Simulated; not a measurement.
Hueckel theory of the pi electrons, for the molecule Nc1[cH+]c1Cl (SMILES; centres numbered as the heavy atoms are written), step by step. Computed by a small Python program that keeps every step. Settings: charge = 1. Command: `OMP_NUM_THREADS=1 python calculate.py 29244 29245 out.jsonl` (the two numbers bound the seeds that draw the settings). One thread of a shared host (Intel(R) Xeon(R) Processor @ 2.60GHz), about 0.01 s of CPU time with the checks.

## The Hueckel matrix

Centres:
```
centre  z_r, pi electrons of the neutral centre         h
1N                                            2  1.500000
2C                                            1  0.000000
3C                                            1  0.000000
4C                                            1  0.000000
5Cl                                           2  2.000000
```

Bonds:
```
i  j         k
1  2  0.800000
2  3         1
3  4         1
4  5  0.400000
4  2         1
```

H_rr = alpha + h_r beta, H_rs = k_rs beta for bonded centres.

Hueckel matrix in units of beta (H = alpha + beta A), order 1N, 2C, 3C, 4C, 5Cl:
```
[[1.500000, 0.800000, 0.000000, 0.000000, 0.000000],
 [0.800000, 0.000000, 1.000000, 1.000000, 0.000000],
 [0.000000, 1.000000, 0.000000, 1.000000, 0.000000],
 [0.000000, 1.000000, 1.000000, 0.000000, 0.400000],
 [0.000000, 0.000000, 0.000000, 0.400000, 2.000000]]
```

## Orbitals

pi electrons, sum of z_r less the charge = 6

Diagonalise; E = alpha + x beta with beta < 0, so the largest x are filled first; degenerate levels share their electrons. P = sum n_i c_ri c_si; each orbital has its largest coefficient positive (the first on a tie).

x values: [2.398837, 1.986626, 1.312471, -1.025264, -1.172670]

occupations: [2.000000, 2.000000, 2.000000, 0.000000, 0.000000]

coefficients, order 1N, 2C, 3C, 4C, 5Cl:
```
[[0.443445, -0.421538, 0.752940, 0.025688, -0.241007],
 [0.498230, -0.256414, -0.176497, -0.081086, 0.805166],
 [0.393855, -0.143500, -0.436977, 0.732350, -0.311449],
 [0.446563, -0.028668, -0.397023, -0.669766, -0.439939],
 [0.447865, 0.857405, 0.230985, 0.088556, 0.055466]]
```

charge and bond-order matrix P, order 1N, 2C, 3C, 4C, 5Cl:
```
[[1.882511, 0.392267, -0.187748, -0.177647, 0.022186],
 [0.392267, 0.690266, 0.620303, 0.599831, -0.074958],
 [-0.187748, 0.620303, 0.733326, 0.706969, -0.095159],
 [-0.177647, 0.599831, 0.706969, 0.715734, 0.167428],
 [0.022186, -0.074958, -0.095159, 0.167428, 1.978163]]
```

## Energy, charges, bond orders

E = sum n x; q_r = z_r - P_rr; bond order p = P_rs; free valence = sqrt(3) - sum of p over the bonds of the atom.

pi energy = 6 alpha + this times beta = 11.395867

pi charges: [0.117489, 0.309734, 0.266674, 0.284266, 0.021837]

Bond orders and lengths from R = 1.517 - 0.180 p (angstrom, C-C alone):
```
bond         p         R
1-2   0.392267         -
2-3   0.620303  1.405346
3-4   0.706969  1.389746
4-5   0.167428         -
4-2   0.599831  1.409030
```

free valence of the carbons: [0.119650, 0.404779, 0.257823]

gap between the highest filled and the next level = 2.337735 |beta|
